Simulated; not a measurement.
Input for the program: R-revPBE/def2-TZVPPD on H2O (SMILES O) with ghost functions. Files ending in .json are basis or fitting sets from the Basis Set Exchange.

Input:
```yaml
crystal:
  periodic: [false, false, false]
  atoms:
    - {symbol: O, position_ang: [0.04133241, 0.02045107, -0.11459284]}
    - {symbol: H, position_ang: [0.06208487, -0.06993120, 0.84396392]}
    - {symbol: H, position_ang: [-0.24688382, 0.92409894, -0.27728198]}
basis:
  gaussian:
    orbitals: def2-TZVPPD.json
    ghost_atoms:
      - {symbol: N, position_ang: [-0.02128422, -0.01380101, 3.18288557]}
      - {symbol: N, position_ang: [-0.04133595, -0.08686271, 4.27057920]}
hamiltonian:
  xc: {name: revPBE}
scf: {lower_state_search: off}
```

It printed:

```
WARN dft: RAYON_NUM_THREADS=1 ignored (pool sized by the plan → 1); use --threads N
Functional definition: revPBE
these checks for a lower state are left out or cut short: stability, starts, cluster_reference, orbital_swaps, neighbouring_geometries, increment
integrals: 0.04 GiB planned
656 factors; their error is unknown
mean field: 0.35 GiB planned
mean field evaluation 1: about -2074.6739 eV, gradient 5.9e1 eV
mean field evaluation 2: about -2045.1803 eV, gradient 1.3e2 eV
mean field evaluation 4: about -2080.1441 eV, gradient 1.2e0 eV
mean field evaluation 8: about -2080.1417 eV, gradient 1.8e-2 eV
mean field -2080.14168823 eV, -76.4437970717 hartree, gradient 7.3e-6 eV, S^2 0.000000; 0 other end points of the search recorded, 0 dependent functions left out
reference -2080.14173727 eV, -76.4437988739 hartree; 5, 5 occupied and 143, 143 virtual orbitals, 656 factors
Total energy: -2080.14173727 eV, -76.4437988739 hartree
Checks for a lower state left out: stability, starts, cluster_reference, orbital_swaps, neighbouring_geometries, increment
```

The run converged.

Cost: roughly 1.1 core-seconds.
